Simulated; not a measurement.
PBE against CCSD(T) for AlH3. Each level is taken at its own relaxed geometries (where no basis is named, def2-TZVP; correlated levels with the program's default frozen cores; DFT functionals carry a dispersion term only where D3 is named).

The structure compared is the lowest at CCSD(T) among those that both levels reach and that pass the checks made (modes over 15 cm⁻¹, clear bonding, no singlet with degenerate open orbitals and, where defined, T1 under 0.022 for singlets or 0.03 for open shells and <S²> within 0.1 of the pure value). Its geometry at CCSD(T):

```xyz
4

Al     0.0000     0.0000     0.0000
H      0.6572    -0.4347     1.3705
H     -0.3218     1.5233    -0.2743
H     -0.3355    -1.0886    -1.0962
```
Charge 0, spin multiplicity 1.

```
quantity                                                PBE  r2SCAN  r2SCANh  B3LYP (VWN5)   PBE0  CAM-B3LYP    MP2  CCSD(T)  PBE − CCSD(T)
----------------------------------------------------  -----  ------  -------  ------------  -----  ---------  -----  -------  -------------
mean Al–H bond of the singlet (Å)                     1.596   1.584    1.582         1.581  1.586      1.576  1.577    1.581         +0.015
highest mode of the singlet (cm⁻¹)                     1884    1934     1947          1938   1935       1963   1993     1962            -78
harmonic zero-point energy of the singlet (kcal/mol)  11.22   11.55    11.63         11.60  11.54      11.75  11.94    11.73          -0.51
```

Singlets are restricted at MP2, CCSD(T). Singlets are unrestricted at PBE, r2SCAN, r2SCANh, B3LYP (VWN5), PBE0, CAM-B3LYP. CCSD(T) started from a stationary point reached with r2SCANh/def2-TZVP; MP2 started from a stationary point reached with r2SCANh/def2-TZVP. Only some starts were tried; other isomers or loose complexes may lie lower. Multiplicity 3 is left out (borderline bonding at CCSD(T)). Multiplicity 5 is left out (unconverged or unlike at the two levels, or too high above the lowest end found). Modes are matched by rank, not by symmetry. 

CCSD(T) is a level with limits of its own, so these are differences from it and not errors. Differences are taken before rounding.
Bonds are judged by distance (1.2 times the sum of covalent radii, 1.32 for bridging hydrogen, 1.5 where pieces are held stiffly; atoms across a flat four-ring of two O, N, S or halogen bridges, and doubly bridged s-block atoms, are not joined).
